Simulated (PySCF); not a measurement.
**Si2H4Cl (SMILES [SiH2][SiH2]Cl) at UBP86/6-31G(d) (spherical functions)**

Aim: the vertical ionisation energy of Si2H4Cl at UBP86/6-31G* (spherical functions), from 2 runs. Input form: a Python script.

The results are computed with PySCF 2.14.0.

## 1. Starting point

Si2H4Cl has 7 atoms, charge 0, and is taken as a doublet. SMILES: `[SiH2][SiH2]Cl`. The coordinates come from a PBE0-D4/def2-TZVP relaxation. This is one conformer, not always the lowest.

Bond lengths: Si1–Si2 2.324 Å, Si2–Cl3 2.062 Å, Si1–H4 1.487 Å, Si1–H5 1.489 Å, Si2–H6 1.484 Å, Si2–H7 1.486 Å. Angles: Si1–Si2–Cl3 108.2°, Si1–Si2–H6 110.2°, Si1–Si2–H7 113.9°, Cl3–Si2–H6 108.4°, Cl3–Si2–H7 107.1°, Si2–Si1–H4 113.9°, Si2–Si1–H5 113.5°, H6–Si2–H7 108.9°, H4–Si1–H5 110.7°.

## 2. The energy at UBP86/6-31G(d) (spherical functions)

input.py reads:

```python
from pyscf import gto, dft

molecule = gto.M(
    atom='''
Si    -2.465337     0.372465    -0.926155
Si     1.466994    -0.146643     0.958469
Cl     1.688848    -3.788334     2.327765
H     -2.964413    -1.418050    -3.033955
H     -2.987468     3.019215    -1.725509
H      1.748564     1.627243     3.112379
H      3.628652     0.205602    -0.799354
''',
    unit='bohr',
    verbose=3,
    max_memory=1860,
    basis='6-31g*',
    spin=1,
)

mf = dft.UKS(molecule)
mf.xc = 'bp86'
mf.conv_tol = 1e-10
mf.grids.level = 8
mf.kernel()
if not mf.converged:
    mf = mf.newton().run(mf.mo_coeff, mf.mo_occ)

etot = mf.e_tot
print('Final energy', etot)
```

The run is started by

```sh
$ OMP_NUM_THREADS=1 python input.py
```

What it wrote:

```text
WARN: HOMO -0.18345660966828 >= LUMO -0.183456609668281

converged SCF energy = -1041.61598821928  <S^2> = 0.75276776  2S+1 = 2.0027658
Final energy -1041.6159882192774
```

Run time: 51 s. Hardware: 1 thread of Arm Neoverse V1, shared host; peak memory 0.38 GiB.

## 3. The singlet cation, same level

mol.xyz reads:

```xyz
7
ClH4Si2
Si    -1.304600     0.197100    -0.490100
Si     0.776300    -0.077600     0.507200
Cl     0.893700    -2.004700     1.231800
H     -1.568700    -0.750400    -1.605500
H     -1.580900     1.597700    -0.913100
H      0.925300     0.861100     1.647000
H      1.920200     0.108800    -0.423000
```

run.py reads:

```python
from pyscf import gto, dft

system = gto.Mole()
system.atom = 'mol.xyz'
system.spin = 0
system.max_memory = 1860
system.verbose = 3
system.charge = 1
system.basis = '6-31g*'
system.build()

calc0 = dft.RKS(system, xc='bp86')
calc0.conv_tol = 1e-10
calc0.grids.level = 8
calc0.kernel()
if not calc0.converged:
    calc0 = calc0.newton().run(calc0.mo_coeff, calc0.mo_occ)

energy = calc0.e_tot
print('Final energy', energy)
```

The run is started by

```sh
$ OMP_NUM_THREADS=1 python run.py
```

What it wrote:

```text
converged SCF energy = -1041.2997623672
Final energy -1041.299762367196
```

Run time: 29 s. Hardware: 1 thread of Arm Neoverse V1, shared host; peak memory 0.35 GiB.

## 4. Results

At UBP86/6-31G* (spherical functions):

| quantity | value |
| --- | --- |
| doublet Si2H4Cl: total energy | -1041.61599 Eh |
| doublet Si2H4Cl: dipole moment | 1.64 D |
| doublet Si2H4Cl: HOMO energy (highest over α and β) | -5.49 eV |
| doublet Si2H4Cl: LUMO energy (lowest over α and β) | -3.87 eV |
| doublet Si2H4Cl: ⟨S²⟩ | 0.753 |
| singlet cation: total energy | -1041.29976 Eh |
| singlet cation: HOMO energy | -12.23 eV |
| singlet cation: LUMO energy | -11.50 eV |
| singlet cation: HOMO–LUMO gap | 0.73 eV |
| vertical ionisation energy (to the singlet cation) | 8.605 eV |

What this shows: Removing an electron at fixed nuclei costs 8.60 eV (198 kcal/mol). Only the singlet of the ionised species was computed; a triplet could lie lower. Mulliken charges (doublet Si2H4Cl) run from -0.22 on Cl3 to +0.25 on Si2.
